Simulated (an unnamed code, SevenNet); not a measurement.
**C axis length of HgI (I4/mmm, No. 139) at several levels of theory**

No measured value is used here.

```
level (code)           value (Å)
---------------------  ---------
SevenNet-0 (SevenNet)     11.840
LDA (unnamed code)                   ?
PBE (unnamed code)              11.802
PBE-D3(BJ) (unnamed code)       11.779
PBE-D4 (unnamed code)           11.780
HSE06 (unnamed code)                 ?
```

Q: Complete the blanks.

A: 
- LDA (unnamed code), value (Å): 11.575
- HSE06 (unnamed code), value (Å): 11.737

Density-functional levels without +SOC have no spin–orbit coupling. K meshes differ between the levels. The unnamed code's density-functional and Hartree–Fock values are scalar-relativistic unless marked +SOC, with PAW data made under PBE.

Machine-learned potentials (SevenNet-0) are trained on DFT data, which may include these solids.
